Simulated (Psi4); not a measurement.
A dimer, CH4 ··· Br2 (SMILES C and BrBr); the first 5 atoms form monomer A.

```
7

C      0.0000     0.0000     0.0000
H      0.7996    -0.6236     0.3976
H      0.4307     0.8356    -0.5501
H     -0.6065     0.3799     0.8210
H     -0.6237    -0.5919    -0.6685
Br    -1.6888     1.3339     3.9617
Br    -2.3253     1.9646     6.0971
```

Q: What interaction energy does SAPT0/jun-cc-pVDZ, frozen core (Psi4 1.11) give, and which attractive term is the largest?

A: Total -0.16 kcal/mol: electrostatics 0.09, exchange 0.15, induction -0.05, dispersion -0.34. The most attractive term is dispersion.
